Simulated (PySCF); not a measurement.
Isomers of C3H3F3.

All values: CAM-B3LYP/def2-SVPD (PySCF) at PBE0-D3(BJ)/def2-SVP geometries, gas phase, one conformer each. Core orbitals are frozen in the response; Δα² is half the sum of the squared differences of the principal polarisabilities.

Question: Rank by vertical ionisation energy (ΔSCF), highest first.
A. `[F:1]/[CH:2]=[C:3](/[F:4])[CH2:5][F:6]` with C2–C3–C5–F6 115°
B. `C=CC(F)(F)F`
C. `[F:1][CH2:2][CH:3]=[C:4]([F:5])[F:6]` with F1–C2–C3–C4 113°
D. `[F:1]/[CH:2]=[CH:3]/[CH:4]([F:5])[F:6]` with C2–C3–C4–F5 -122°
E. `[F:1]/[CH:2]=[CH:3]\[CH:4]([F:5])[F:6]` with C2–C3–C4–F5 -121°
F. `[F:1]/[CH:2]=[C:3](\[F:4])[CH2:5][F:6]` with C2–C3–C5–F6 2°

Answer: B (11.36 eV), E (10.97 eV), D (10.80 eV), C (10.55 eV), A (10.42 eV), F (10.12 eV).

Question: Rank by dipole moment, highest first.
A. `C=CC(F)(F)F`
B. `[CH2:1]=[C:2]([F:3])[CH:4]([F:5])[F:6]` with C1–C2–C4–F5 54°
C. `[F:1]/[CH:2]=[C:3](/[F:4])[CH2:5][F:6]` with C2–C3–C5–F6 115°
D. `[F:1]/[CH:2]=[CH:3]\[CH:4]([F:5])[F:6]` with C2–C3–C4–F5 -121°
E. `[F:1]/[CH:2]=[C:3](\[F:4])[CH2:5][F:6]` with C2–C3–C5–F6 2°

Answer: A (2.50 D), D (2.34 D), C (1.86 D), E (1.61 D), B (0.90 D).

Question: Rank by HOMO–LUMO gap, highest first.
A. `[F:1]/[CH:2]=[C:3](\[F:4])[CH2:5][F:6]` with C2–C3–C5–F6 2°
B. `[F:1][CH2:2][CH:3]=[C:4]([F:5])[F:6]` with F1–C2–C3–C4 113°
C. `[CH2:1]=[C:2]([F:3])[CH:4]([F:5])[F:6]` with C1–C2–C4–F5 54°
D. `C=CC(F)(F)F`
E. `[F:1]/[CH:2]=[C:3](/[F:4])[CH2:5][F:6]` with C2–C3–C5–F6 115°

Answer: D (10.45 eV), B (10.33 eV), A (10.19 eV), C (10.01 eV), E (9.82 eV).

All values together:

```csv
SMILES,μ (D),HOMO (eV),LUMO (eV),α (Å³),Δα (Å³),ΔSCF removal energy (eV)
C=C(F)C(F)F,0.90,-9.62,0.38,5.92,2.12,10.78
F/C=C(/F)CF,1.86,-9.26,0.56,5.98,2.63,10.42
F/C=C(\F)CF,1.61,-8.99,1.20,5.95,2.67,10.12
FCC=C(F)F,1.59,-9.43,0.90,6.01,2.68,10.55
F/C=C/C(F)F,1.51,-9.66,0.58,5.97,2.59,10.80
C=CC(F)(F)F,2.50,-10.21,0.24,5.93,2.33,11.36
F/C=C\C(F)F,2.34,-9.82,0.49,5.97,2.46,10.97
```

Conformers: `[CH2:1]=[C:2]([F:3])[CH:4]([F:5])[F:6]` with C1–C2–C4–F5 54°; `[F:1]/[CH:2]=[C:3](/[F:4])[CH2:5][F:6]` with C2–C3–C5–F6 115°; `[F:1]/[CH:2]=[C:3](\[F:4])[CH2:5][F:6]` with C2–C3–C5–F6 2°; `[F:1][CH2:2][CH:3]=[C:4]([F:5])[F:6]` with F1–C2–C3–C4 113°; `[F:1]/[CH:2]=[CH:3]/[CH:4]([F:5])[F:6]` with C2–C3–C4–F5 -122°; `[F:1]/[CH:2]=[CH:3]\[CH:4]([F:5])[F:6]` with C2–C3–C4–F5 -121°.

Question: By how much does the ΔSCF value exceed −ε(HOMO) over the species that have both?

Answer: By 1.13 to 1.16 eV, 1.15 eV on average, over 7 species.

Time and hardware: 7 timed runs behind this (TDDFT CAM-B3LYP/def2-SVPD; inputs of 9 atoms) needed 26 to 64 s of wall time each (median 59 s), on one thread of various Arm Neoverse processors. The hosts were shared with other jobs, which can slow a run.
